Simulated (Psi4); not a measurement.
# H3O+ (oxonium) at wB97X/aug-cc-pVTZ

What is the vertical singlet–triplet gap of H3O+ (oxonium) at wB97X/aug-cc-pVTZ? 

Program for the calculation: Psi4 1.11.

## Step 1: Starting point

H3O+: 4 atoms, total charge +1, spin state singlet. SMILES: `[OH3+]`. Geometry: relaxed at PBE0-D4/def2-TZVP.

Bond lengths: O1–H2 0.978 Å, O1–H3 0.978 Å, O1–H4 0.978 Å. Angles: H2–O1–H3 113.0°, H2–O1–H4 113.0°, H3–O1–H4 113.0°.

## Step 2: Energy and forces at wB97X/aug-cc-pVTZ

Input file h3o.inp:

```
memory 2.2 GB

molecule molecule1 {
  1 1
  O      0.181970    -0.056700    -0.052760
  H      0.219060     0.918440     0.015140
  H     -0.408890    -0.368290    -0.767380
  H      0.007860    -0.493450     0.805020
  units angstrom
  symmetry c1
  no_reorient
  no_com
}

set basis aug-cc-pVTZ
set puream true
set e_convergence 1e-09
set d_convergence 1e-08
set scf_type pk
set dft_radial_points 99
set dft_spherical_points 590

e, wfn = gradient('wb97x', return_wfn=True)
oeprop(wfn, 'DIPOLE', 'QUADRUPOLE', 'WIBERG_LOWDIN_INDICES')
```

On the command line:

```sh
$ psi4 h3o.inp h3o.out -n 1
```

h3o.out:

```text
[...]
  Running in c1 symmetry.
[...]
  Nuclear repulsion =   13.956307360664804
[...]
  Multiplicity = 1
[...]
  Nalpha       = 5
  Nbeta        = 5
[...]
    Number of basis functions: 115
[...]
   @RKS iter   1:   -76.65342514712057    9.04027e-02   3.67096e-03 DIIS/ADIIS
[...]
   @RKS iter   9:   -76.71654479653701   -9.05231e-12   2.54528e-09 DIIS
[...]
    Orbital Energies [Eh]
    ---------------------
    Doubly Occupied:
       1A    -19.633931     2A     -1.577798     3A     -1.051960
       4A     -1.051930     5A     -0.855562
[...]
  @RKS Final Energy:   -76.71654479653701
   => Energetics <=
    Nuclear Repulsion Energy =             13.9563073606648036
    One-Electron Energy =                -128.5950877225058946
    Two-Electron Energy =                  44.5569039270005405
    DFT Exchange-Correlation Energy =      -6.6346683616964528
    Empirical Dispersion Energy =           0.0000000000000000
    VV10 Nonlocal Energy =                  0.0000000000000000
    Total Energy =                        -76.7165447965370078
[...]
  -Total Gradient:
     Atom            X                  Y                   Z
    ------   -----------------  -----------------  -----------------
       1        0.000703860024    -0.000208386742    -0.000206714687
       2        0.000395262241     0.002066331994     0.000071375573
       3       -0.001006876319    -0.000801058954    -0.001663696389
       4       -0.000087222912    -0.001060268258     0.001793976444
[...]
 Multipole Moments:
 ------------------------------------------------------------------------------------
     Multipole            Electronic (a.u.)      Nuclear  (a.u.)        Total (a.u.)
 ------------------------------------------------------------------------------------
 L = 1.  Multiply by 2.5417464519 to convert [e a0] to [Debye]
 Dipole X            :         -2.6849884            2.4071142           -0.2778742
 Dipole Y            :          0.8366401           -0.7500323            0.0866078
 Dipole Z            :          0.7784347           -0.6978759            0.0805589
 Magnitude           :                                                    0.3020011
 L = 2.  Multiply by 1.3450342976 to convert [e a0^2] to [Debye ang]
 Quadrupole XX       :         -6.0640331            1.7146280           -4.3494051
 Quadrupole XY       :         -0.1570145            0.9476301            0.7906156
[...]
```

Wall time 33 s (1 thread of AMD EPYC 7R43 (Zen 3), shared host); peak memory 0.92 GiB.

## Step 3: The triplet

Input file h3o.xyz:

```xyz
4
H3O
O      0.181970    -0.056700    -0.052760
H      0.219060     0.918440     0.015140
H     -0.408890    -0.368290    -0.767380
H      0.007860    -0.493450     0.805020
```

Input file calc.py:

```python
import psi4

psi4.set_memory('2200 MB')
psi4.set_num_threads(1)
psi4.set_output_file('output.dat', False)

with open('h3o.xyz') as f:
    atoms = ''.join(f.readlines()[2:])
molecule = psi4.geometry('1 3\n' + atoms + 'symmetry c1\nno_reorient\nno_com')

options = {'reference': 'uks', 'puream': True, 'e_convergence': 1e-09, 'd_convergence': 1e-08, 'scf_type': 'pk', 'dft_radial_points': 99, 'dft_spherical_points': 590, 'maxiter': 100}
psi4.set_options(options)

e_tot, wfn = psi4.gradient('wb97x/aug-cc-pVTZ', return_wfn=True)
print('gradient / Eh bohr^-1')
print(e_tot.np.round(6))
print(f'energy = {wfn.energy():.10f} Eh')
```

On the command line:

```sh
$ python calc.py
```

output.dat:

```text
[...]
  Running in c1 symmetry.
[...]
  Nuclear repulsion =   13.956307360664804
[...]
  Multiplicity = 3
[...]
  Nalpha       = 6
  Nbeta        = 4
[...]
    Number of basis functions: 115
[...]
   @UKS iter   1:   -76.26184933926488    4.81978e-01   1.88661e-03 ADIIS/DIIS
[...]
   @UKS iter  11:   -76.29934909979960   -1.12692e-11   3.40524e-09 DIIS
[...]
   @S^2 Observed:                2.001706856E+00
[...]
    Orbital Energies [Eh]
    ---------------------
    Alpha Occupied:
       1A    -19.864197     2A     -1.779917     3A     -1.216640
       4A     -1.216614     5A     -1.123352     6A     -0.477957
    Alpha Virtual:
       7A     -0.181094     8A     -0.181090     9A     -0.103610
      10A     -0.079413    11A     -0.076327    12A     -0.076316
      13A     -0.026049    14A     -0.026046    15A      0.005470
      16A      0.005616    17A      0.005623    18A      0.096832
      19A      0.143178    20A      0.143180    21A      0.150203
      22A      0.151966    23A      0.159969    24A      0.159976
      25A      0.254446    26A      0.254448    27A      0.326349
[...]
  @UKS Final Energy:   -76.29934909979960
   => Energetics <=
    Nuclear Repulsion Energy =             13.9563073606648036
    One-Electron Energy =                -126.6001319180990947
    Two-Electron Energy =                  42.8770950648751281
    DFT Exchange-Correlation Energy =      -6.5326196072404317
    Empirical Dispersion Energy =           0.0000000000000000
    VV10 Nonlocal Energy =                  0.0000000000000000
    Total Energy =                        -76.2993490997995991
[...]
 Multipole Moments:
 ------------------------------------------------------------------------------------
     Multipole            Electronic (a.u.)      Nuclear  (a.u.)        Total (a.u.)
 ------------------------------------------------------------------------------------
 L = 1.  Multiply by 2.5417464519 to convert [e a0] to [Debye]
 Dipole X            :         -2.1698787            2.4071142            0.2372355
 Dipole Y            :          0.6760696           -0.7500323           -0.0739627
 Dipole Z            :          0.6291693           -0.6978759           -0.0687066
 Magnitude           :                                                    0.2578212
[...]
  -Total Gradient:
     Atom            X                  Y                   Z
    ------   -----------------  -----------------  -----------------
       1       -0.011634051623     0.003629579989     0.003369946368
       2       -0.032797401617    -0.119160649925    -0.000803073460
       3        0.049539661101     0.049560326145     0.101804000390
       4       -0.005106918404     0.065969054211    -0.104372340935
[...]
```

On the terminal:

```text
gradient / Eh bohr^-1
[[-0.011634  0.00363   0.00337 ]
 [-0.032797 -0.119161 -0.000803]
 [ 0.04954   0.04956   0.101804]
 [-0.005107  0.065969 -0.104372]]
energy = -76.2993490998 Eh
```

Run time: 44 s. Hardware: 1 thread of AMD EPYC 7R43 (Zen 3), shared host; peak memory 0.93 GiB.

## Step 4: Summary of results

Level: wB97X/aug-cc-pVTZ.

| quantity | value |
| --- | --- |
| singlet: total energy | -76.71654 Eh |
| singlet: HOMO energy | -23.28 eV |
| singlet: LUMO energy | -4.97 eV |
| singlet: HOMO–LUMO gap | 18.31 eV |
| singlet: largest force on an atom | 0.108 eV/Å |
| triplet: total energy | -76.29935 Eh |
| triplet: HOMO energy (highest over α and β) | -13.01 eV |
| triplet: ⟨S²⟩ | 2.002 |
| triplet: largest force on an atom | 6.355 eV/Å |
| vertical energy of the triplet above the singlet | 11.352 eV |

At this shape the triplet lies 11.35 eV (1095 kJ/mol) above the singlet.
